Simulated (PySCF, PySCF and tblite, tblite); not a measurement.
# C₄H₁₁N: conformers and averaged spectra, part 2 of 3

PySCF and tblite. Atoms count from 0.

## 8. Single-point energy, conformer 2: PBE0/def2-SVP in chloroform

Job settings and geometry (Å):

```
{"job": {"xc": "PBE0", "basis": "def2-SVP", "solvent": "chloroform", "kind": "sp"}, "charge": 0, "multiplicity": 1}
C      1.763177     0.036880    -0.230533
C      0.649107    -0.116037     0.804341
N     -0.711310     0.015813     0.327672
C     -1.063347     1.331926    -0.131454
C     -1.143451    -1.028662    -0.560591
H      1.744713     1.028551    -0.708703
H      2.747997    -0.080681     0.246905
H      1.690159    -0.720538    -1.026440
H      0.738491    -1.103651     1.289620
H      0.795086     0.628747     1.606120
H     -0.597803     1.623548    -1.100162
H     -0.770133     2.083702     0.618276
H     -2.155219     1.402858    -0.264393
H     -2.235819    -0.975503    -0.697690
H     -0.685510    -0.991833    -1.575029
H     -0.910770    -2.013549    -0.125736
```

Output:

```text
coarse grid: 12232 points
cycle   1  E = -213.3121273431  dE =  2.285e-01  |g| = 3.124e-01  |ddm| = 3.709e+00
cycle   2  E = -213.3123528893  dE = -2.255e-04  |g| = 3.257e-01  |ddm| = 7.718e-01
cycle   3  E = -213.3403541502  dE = -2.800e-02  |g| = 3.646e-02  |ddm| = 3.930e-01
cycle   4  E = -213.3405678099  dE = -2.137e-04  |g| = 1.750e-02  |ddm| = 4.906e-02
cycle   5  E = -213.3406282537  dE = -6.044e-05  |g| = 4.790e-03  |ddm| = 1.974e-02
cycle   6  E = -213.3406331309  dE = -4.877e-06  |g| = 4.496e-04  |ddm| = 5.067e-03
final grid: 114920 points
cycle   7  E = -213.3691323052  dE = -3.122e-05  |g| = 8.093e-03  |ddm| = 2.957e-02
cycle   8  E = -213.3691280351  dE =  4.270e-06  |g| = 9.112e-03  |ddm| = 1.874e-02
cycle   9  E = -213.3691501173  dE = -2.208e-05  |g| = 5.342e-04  |ddm| = 1.007e-02
cycle  10  E = -213.3691501707  dE = -5.341e-08  |g| = 1.870e-04  |ddm| = 6.297e-04
cycle  11  E = -213.3691501778  dE = -7.063e-09  |g| = 3.104e-05  |ddm| = 1.852e-04
cycle  12  E = -213.3691501780  dE = -2.013e-10  |g| = 9.817e-06  |ddm| = 4.946e-05
converged SCF energy = -213.3691501780
```

It took 5.1 s on 1 thread of Arm Neoverse V1, shared host; peak memory 0.7 GiB.

Key values: HOMO -5.75 eV, LUMO 1.78 eV; dipole 0.62 D.

## 9. Couplings, conformer 1: B3LYP/6-31G*+pcJ-1

Job settings and geometry (Å):

```
{"job": {"xc": "B3LYP", "basis": {"default": "6-31G*", "H": "pcJ-1"}, "nuclei": ["H", "F", "P", "Si", "B"], "kind": "j"}, "charge": 0, "multiplicity": 1}
C      1.929019     0.314027    -0.147555
C      0.752940    -0.646325    -0.143198
N     -0.496671    -0.041102     0.267295
C     -0.970267     0.974416    -0.637031
C     -1.510290    -1.026792     0.536768
H      2.867649    -0.233430    -0.319529
H      1.848579     1.075760    -0.937402
H      2.001035     0.832593     0.820544
H      0.660929    -1.130516    -1.145835
H      0.967345    -1.463117     0.565681
H     -0.229221     1.778642    -0.748456
H     -1.890239     1.429738    -0.239486
H     -1.201372     0.581994    -1.655427
H     -2.414232    -0.542513     0.938073
H     -1.813974    -1.608092    -0.365280
H     -1.151953    -1.745145     1.290364
```

Output:

```text
coarse grid: 12232 points
cycle   1  E = -213.7948032734  dE =  2.461e-01  |g| = 4.086e-01  |ddm| = 3.039e+00
cycle   2  E = -213.7718803777  dE =  2.292e-02  |g| = 5.096e-01  |ddm| = 1.006e+00
cycle   3  E = -213.8416731886  dE = -6.979e-02  |g| = 6.175e-02  |ddm| = 5.978e-01
cycle   4  E = -213.8423060138  dE = -6.328e-04  |g| = 2.830e-02  |ddm| = 7.062e-02
cycle   5  E = -213.8424737216  dE = -1.677e-04  |g| = 4.141e-03  |ddm| = 2.454e-02
cycle   6  E = -213.8424771983  dE = -3.477e-06  |g| = 1.116e-03  |ddm| = 4.539e-03
final grid: 114920 points
cycle   7  E = -213.8029266786  dE = -3.284e-05  |g| = 6.949e-03  |ddm| = 1.963e-02
cycle   8  E = -213.8029198270  dE =  6.852e-06  |g| = 8.579e-03  |ddm| = 1.431e-02
cycle   9  E = -213.8029395973  dE = -1.977e-05  |g| = 5.917e-04  |ddm| = 8.427e-03
cycle  10  E = -213.8029396626  dE = -6.532e-08  |g| = 2.398e-04  |ddm| = 7.153e-04
cycle  11  E = -213.8029396742  dE = -1.158e-08  |g| = 3.535e-05  |ddm| = 1.953e-04
cycle  12  E = -213.8029396745  dE = -2.352e-10  |g| = 1.556e-05  |ddm| = 4.272e-05
converged SCF energy = -213.8029396745

Indirect spin-spin couplings (Hz)
  i      j    bonds     total        FC       PSO       DSO        SD
  5 H    6 H    2    -15.252   -14.816     2.023    -2.459         -
  5 H    7 H    2    -14.635   -14.112     2.072    -2.595         -
  5 H    8 H    3      1.554     1.673     0.368    -0.488         -
  5 H    9 H    3      5.170     5.192     0.161    -0.183         -
  5 H   10 H    5     -0.440    -0.136     0.721    -1.025         -
  5 H   11 H    5     -0.604    -0.128     1.079    -1.554         -
  5 H   12 H    5     -0.438    -0.114     0.740    -1.065         -
  5 H   14 H    5     -0.327    -0.038     0.713    -1.002         -
  5 H   15 H    5     -0.228     0.005     0.564    -0.797         -
  6 H    7 H    2    -13.128   -12.677     1.966    -2.417         -
  6 H    8 H    3      5.641     5.725     0.235    -0.320         -
  6 H    9 H    3     15.866    16.788     1.830    -2.752         -
  6 H   10 H    5      0.372    -0.434    -1.910     2.716         -
  6 H   11 H    5     -0.374    -0.082     0.663    -0.955         -
  6 H   13 H    5     -0.444    -0.087     0.848    -1.205         -
  6 H   14 H    5     -0.273     0.021     0.654    -0.948         -
  6 H   15 H    5     -0.370     0.027     0.915    -1.312         -
  7 H    8 H    3     14.441    15.336     1.857    -2.753         -
  7 H    9 H    3      3.409     3.564     0.407    -0.562         -
  7 H   10 H    5      0.207     0.009    -0.490     0.687         -
  7 H   11 H    5     -0.242     0.024     0.567    -0.833         -
  7 H   12 H    5     -0.387    -0.003     0.898    -1.281         -
  7 H   13 H    5     -0.374    -0.105     0.619    -0.887         -
  7 H   14 H    5     -0.272     0.120     0.920    -1.312         -
  8 H    9 H    2    -13.561   -13.352     1.440    -1.649         -
  8 H   10 H    4      0.201     0.403     0.409    -0.610         -
  8 H   11 H    4     -1.149    -0.590     1.200    -1.758         -
  8 H   12 H    4      1.085     0.701    -0.860     1.243         -
  8 H   13 H    4     -1.217    -0.642     1.208    -1.782         -
  8 H   14 H    4      0.685     0.368    -0.738     1.055         -
  9 H   10 H    4     -0.597     0.019     1.260    -1.876         -
  9 H   11 H    4      1.100     1.695     1.406    -2.001         -
  9 H   12 H    4     -1.047    -0.508     1.162    -1.701         -
  9 H   13 H    4      0.362     0.891     1.099    -1.628         -
  9 H   14 H    4      0.165     0.272     0.262    -0.370         -
  9 H   15 H    4      0.243    -0.388    -1.411     2.042         -
 10 H   11 H    2    -15.361   -14.909     1.781    -2.233         -
 10 H   12 H    2    -11.226   -10.811     1.719    -2.135         -
 10 H   13 H    4      0.223     0.759     1.106    -1.642         -
 10 H   14 H    4     -1.239    -0.648     1.226    -1.818         -
 10 H   15 H    4      2.276     2.881     1.411    -2.015         -
 11 H   12 H    2    -11.929   -11.499     1.764    -2.195         -
 11 H   13 H    4      0.205    -0.281    -1.116     1.602         -
 11 H   14 H    4      0.153     0.368     0.465    -0.680         -
 11 H   15 H    4      0.332     0.889     1.142    -1.699         -
 12 H   13 H    4      0.172     0.407     0.515    -0.750         -
 12 H   14 H    4      0.879     0.585    -0.717     1.011         -
 12 H   15 H    4     -1.204    -0.609     1.232    -1.827         -
 13 H   14 H    2    -11.569   -11.131     1.789    -2.227         -
 13 H   15 H    2    -14.924   -14.422     1.844    -2.347         -
 14 H   15 H    2    -11.481   -11.042     1.782    -2.222         -
```

Run time: 18 s. Hardware: 1 thread of Arm Neoverse V1, shared host; peak memory 0.81 GiB.

This run: HOMO -5.69 eV, LUMO 1.30 eV; dipole 0.33 D.

## 10. Couplings, conformer 2: B3LYP/6-31G*+pcJ-1

Job settings and geometry (Å):

```
{"job": {"xc": "B3LYP", "basis": {"default": "6-31G*", "H": "pcJ-1"}, "nuclei": ["H", "F", "P", "Si", "B"], "kind": "j"}, "charge": 0, "multiplicity": 1}
C      1.763177     0.036880    -0.230533
C      0.649107    -0.116037     0.804341
N     -0.711310     0.015813     0.327672
C     -1.063347     1.331926    -0.131454
C     -1.143451    -1.028662    -0.560591
H      1.744713     1.028551    -0.708703
H      2.747997    -0.080681     0.246905
H      1.690159    -0.720538    -1.026440
H      0.738491    -1.103651     1.289620
H      0.795086     0.628747     1.606120
H     -0.597803     1.623548    -1.100162
H     -0.770133     2.083702     0.618276
H     -2.155219     1.402858    -0.264393
H     -2.235819    -0.975503    -0.697690
H     -0.685510    -0.991833    -1.575029
H     -0.910770    -2.013549    -0.125736
```

Output:

```text
coarse grid: 12232 points
cycle   1  E = -213.7914360296  dE =  2.377e-01  |g| = 4.121e-01  |ddm| = 3.043e+00
cycle   2  E = -213.7713678357  dE =  2.007e-02  |g| = 5.020e-01  |ddm| = 1.001e+00
cycle   3  E = -213.8391206148  dE = -6.775e-02  |g| = 5.646e-02  |ddm| = 5.738e-01
cycle   4  E = -213.8396493728  dE = -5.288e-04  |g| = 2.602e-02  |ddm| = 6.553e-02
cycle   5  E = -213.8397868931  dE = -1.375e-04  |g| = 5.989e-03  |ddm| = 2.509e-02
cycle   6  E = -213.8397945748  dE = -7.682e-06  |g| = 8.864e-04  |ddm| = 6.481e-03
final grid: 114920 points
cycle   7  E = -213.8011870017  dE = -3.775e-05  |g| = 7.212e-03  |ddm| = 2.188e-02
cycle   8  E = -213.8011798855  dE =  7.116e-06  |g| = 8.863e-03  |ddm| = 1.477e-02
cycle   9  E = -213.8012009533  dE = -2.107e-05  |g| = 4.930e-04  |ddm| = 8.509e-03
cycle  10  E = -213.8012009926  dE = -3.923e-08  |g| = 2.626e-04  |ddm| = 6.462e-04
cycle  11  E = -213.8012010064  dE = -1.382e-08  |g| = 4.313e-05  |ddm| = 2.301e-04
cycle  12  E = -213.8012010068  dE = -3.758e-10  |g| = 1.237e-05  |ddm| = 5.466e-05
converged SCF energy = -213.8012010068

Indirect spin-spin couplings (Hz)
  i      j    bonds     total        FC       PSO       DSO        SD
  5 H    6 H    2    -15.040   -14.607     2.020    -2.453         -
  5 H    7 H    2    -13.228   -12.825     1.916    -2.320         -
  5 H    8 H    3     15.615    16.527     1.833    -2.745         -
  5 H    9 H    3      4.270     4.398     0.326    -0.454         -
  5 H   10 H    5      0.527    -0.092    -1.525     2.144         -
  5 H   11 H    5      0.179     0.007    -0.423     0.596         -
  5 H   12 H    5     -0.434    -0.110     0.723    -1.047         -
  5 H   13 H    5     -0.356     0.023     0.833    -1.212         -
  5 H   15 H    5     -0.382     0.005     0.854    -1.241         -
  6 H    7 H    2    -15.044   -14.611     2.020    -2.453         -
  6 H    8 H    3      2.864     2.931     0.297    -0.364         -
  6 H    9 H    3      2.903     2.967     0.294    -0.359         -
  6 H   10 H    5     -0.498    -0.207     0.689    -0.981         -
  6 H   11 H    5     -0.301    -0.043     0.580    -0.838         -
  6 H   12 H    5     -0.620    -0.153     1.074    -1.541         -
  6 H   13 H    5     -0.618    -0.151     1.074    -1.541         -
  6 H   14 H    5     -0.499    -0.207     0.689    -0.981         -
  6 H   15 H    5     -0.302    -0.043     0.583    -0.843         -
  7 H    8 H    3      4.308     4.435     0.324    -0.450         -
  7 H    9 H    3     15.633    16.544     1.833    -2.745         -
  7 H   11 H    5     -0.381     0.007     0.854    -1.241         -
  7 H   12 H    5     -0.357     0.023     0.835    -1.215         -
  7 H   13 H    5     -0.432    -0.108     0.723    -1.047         -
  7 H   14 H    5      0.531    -0.085    -1.518     2.134         -
  7 H   15 H    5      0.176     0.007    -0.415     0.584         -
  8 H    9 H    2    -16.366   -16.087     1.499    -1.778         -
  8 H   10 H    4     -0.807    -0.183     1.297    -1.922         -
  8 H   11 H    4      0.238     0.748     1.088    -1.598         -
  8 H   12 H    4      0.322     0.887     1.339    -1.903         -
  8 H   13 H    4      0.199     0.679     1.021    -1.501         -
  8 H   15 H    4      0.259    -0.297    -1.248     1.804         -
  9 H   11 H    4      0.260    -0.298    -1.251     1.809         -
  9 H   12 H    4      0.204     0.683     1.019    -1.499         -
  9 H   13 H    4      0.317     0.882     1.338    -1.902         -
  9 H   14 H    4     -0.810    -0.185     1.298    -1.923         -
  9 H   15 H    4      0.237     0.746     1.087    -1.596         -
 10 H   11 H    2    -11.437   -11.011     1.730    -2.156         -
 10 H   12 H    2    -11.474   -11.074     1.750    -2.150         -
 10 H   13 H    4      0.496     0.719     0.486    -0.709         -
 10 H   14 H    4      1.259     0.985    -0.713     0.988         -
 10 H   15 H    4     -1.156    -0.568     1.217    -1.805         -
 11 H   12 H    2    -15.399   -14.907     1.807    -2.299         -
 11 H   13 H    4      0.274     0.820     1.143    -1.690         -
 11 H   14 H    4     -1.154    -0.566     1.217    -1.805         -
 11 H   15 H    4      2.276     2.875     1.410    -2.009         -
 12 H   13 H    4      0.165    -0.269    -1.014     1.448         -
 12 H   14 H    4      0.494     0.719     0.489    -0.714         -
 12 H   15 H    4      0.270     0.817     1.143    -1.689         -
 13 H   14 H    2    -11.462   -11.061     1.751    -2.152         -
 13 H   15 H    2    -15.416   -14.924     1.806    -2.298         -
 14 H   15 H    2    -11.416   -10.989     1.732    -2.159         -
```

It took 17 s on 1 thread of Arm Neoverse V1, shared host; peak memory 0.82 GiB.

Key values: HOMO -5.48 eV, LUMO 1.18 eV; dipole 0.43 D.

(Part 2 of 3 ends here.)
